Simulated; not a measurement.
Consider the substitution at a C–C bond: `CCCCSC` + NH₃ → `CSCN` + `CCC`.

Computed with an electronic-structure code on PBE0-D4/def2-TZVP structures; ΔE is electronic, products minus reactants. CBS: MP2 limit from def2 TZ/QZ plus the TZ coupled-cluster correction, frozen cores. This one scheme is used for every species. DFT in def2-TZVPP. Each species was taken in one conformer, which may not be the lowest.

| level | ΔE (kcal/mol) |
| --- | --- |
| BLYP-D4 | 4.9 |
| HF/def2-TZVPP | 4.2 |

Q: What does CCSD(T)/CBS give? (An estimate is asked.)

A: the program gave: +7.7 kcal/mol. The listed levels differ from it by -2.8, -3.5 kcal/mol.

Largest T1 diagnostic among the species: 0.010.

From PBE to PBE0 (25 % exact exchange), in def2-TZVPP and without D4, ΔE moves by +0.9 kcal/mol. At CCSD(T), def2-SVP lies −2.2 kcal/mol from the extrapolated value and def2-TZVPP −0.4 kcal/mol.

CCSD(T)/CBS has its own doubt, a few kJ/mol and more with outer-core shells, so smaller differences from it don't rank the levels.

Wall-clock times of runs on species here: PBE0-D4/def2-TZVP vibrational analysis (3 runs), 7.5 s to 3.2 min each. They ran on 2 threads of AMD EPYC 7R13 or Arm Neoverse V1 (where recorded). Some shared hosts; development build.
